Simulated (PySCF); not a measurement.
# BP86/def2-TZVP run of C4H7N (SMILES C=CC(=C)N)

Aim: the vertical ionisation energy of C4H7N at BP86/def2-TZVP, from 2 runs. Input form: a Python script.

Program for the calculation: PySCF 2.14.0.

## 1. Starting point

C4H7N has 12 atoms, charge 0, and is taken as a singlet. As SMILES, `C=CC(=C)N`. The shape is that of a PBE0-D4/def2-TZVP optimisation. This is one conformer, not always the lowest.

Bond lengths: C1–C2 1.331 Å, C2–C3 1.461 Å, C3–C4 1.342 Å, C3–N5 1.387 Å, C1–H6 1.083 Å, C1–H7 1.084 Å, C2–H8 1.085 Å, C4–H9 1.081 Å, C4–H10 1.084 Å, N5–H11 1.008 Å, N5–H12 1.007 Å. Some angles: C1–C2–C3 125.7°, C2–C3–C4 119.9°, C2–C3–N5 116.6°, C4–C3–N5 123.5°, C1–C2–H8 119.5°, C3–C2–H8 114.7°, C2–C1–H6 121.0°, C2–C1–H7 122.3°, C3–C4–H9 120.3°, C3–C4–H10 122.0°.

## 2. A single-point energy at BP86/def2-TZVP

calc.py reads:

```python
from pyscf import gto, dft

mol = gto.M(
    atom='''
C     -1.794000     0.422800     0.582400
C     -0.489200     0.317100     0.821500
C      0.515600    -0.162800    -0.124500
C      1.771400    -0.389200     0.291300
N      0.079000    -0.420300    -1.415800
H     -2.470800     0.795900     1.341000
H     -2.237200     0.116600    -0.358700
H     -0.098500     0.603600     1.792600
H      2.034500    -0.252300     1.330600
H      2.543300    -0.743800    -0.381600
H     -0.596700     0.240800    -1.766200
H      0.819600    -0.583800    -2.078900
''',
    basis='def2-tzvp',
    verbose=4,
    max_memory=1860,
    charge=0,
)

myscf = dft.RKS(mol)
myscf.xc = 'bp86'
myscf.grids.level = 0
myscf.conv_tol = 1e-10
myscf.kernel()
if not myscf.converged:
    myscf = myscf.newton().run(myscf.mo_coeff, myscf.mo_occ)

e_tot = myscf.e_tot
print('Final energy', e_tot)
```

On the command line:

```sh
$ OMP_NUM_THREADS=1 python calc.py
```

Log:

```text
PySCF version 2.14.0

[... 87 lines left out ...]
converged SCF energy = -211.445127581818
Final energy -211.44512758181807
```

Run time: 22 s. Hardware: 1 thread of Arm Neoverse V1, shared host; peak memory 1.6 GiB.

## 3. The doublet cation at the same level

job.py reads:

```python
from pyscf import gto, dft

system = gto.M(
    atom=[
    ('C', (-1.794000, 0.422800, 0.582400)),
    ('C', (-0.489200, 0.317100, 0.821500)),
    ('C', (0.515600, -0.162800, -0.124500)),
    ('C', (1.771400, -0.389200, 0.291300)),
    ('N', (0.079000, -0.420300, -1.415800)),
    ('H', (-2.470800, 0.795900, 1.341000)),
    ('H', (-2.237200, 0.116600, -0.358700)),
    ('H', (-0.098500, 0.603600, 1.792600)),
    ('H', (2.034500, -0.252300, 1.330600)),
    ('H', (2.543300, -0.743800, -0.381600)),
    ('H', (-0.596700, 0.240800, -1.766200)),
    ('H', (0.819600, -0.583800, -2.078900)),
],
    spin=1,
    basis='def2-tzvp',
    verbose=4,
    charge=1,
    max_memory=1860,
)

mf = dft.UKS(system, xc='bp86')
mf.conv_tol = 1e-10
mf.grids.level = 0
mf.kernel()
if not mf.converged:
    mf = mf.newton().run(mf.mo_coeff, mf.mo_occ)

e_final = mf.e_tot
print(f'total energy: {e_final:.8f} hartree')
```

On the command line:

```sh
$ OMP_NUM_THREADS=1 python job.py
```

Log:

```text
PySCF version 2.14.0

[... 62 lines left out ...]
WARN: HOMO -0.269217465754345 >= LUMO -0.269217465754348
[... 66 lines left out ...]
converged SCF energy = -211.14839745256  <S^2> = 0.75567968  2S+1 = 2.0056716
total energy: -211.14839745 hartree
```

It took 23 s on 1 thread of Arm Neoverse V1, shared host; peak memory 1.6 GiB.

## 4. Results

Level: BP86/def2-TZVP.

| quantity | value |
| --- | --- |
| singlet C4H7N: total energy | -211.44513 Eh |
| singlet C4H7N: dipole moment | 1.28 D |
| singlet C4H7N: HOMO energy | -5.10 eV |
| singlet C4H7N: LUMO energy | -1.64 eV |
| singlet C4H7N: HOMO–LUMO gap | 3.46 eV |
| doublet cation: total energy | -211.14840 Eh |
| doublet cation: HOMO energy (highest over α and β) | -12.12 eV |
| doublet cation: LUMO energy (lowest over α and β) | -11.02 eV |
| doublet cation: ⟨S²⟩ | 0.756 |
| vertical ionisation energy (to the doublet cation) | 8.074 eV |

**Reading.** Removing an electron at fixed nuclei costs 8.07 eV (186 kcal/mol). −ε(HOMO) before ionisation, 5.10 eV, is 2.98 eV below this ionisation energy. Mulliken charges (singlet C4H7N) run from -0.47 on N5 to +0.27 on C3.
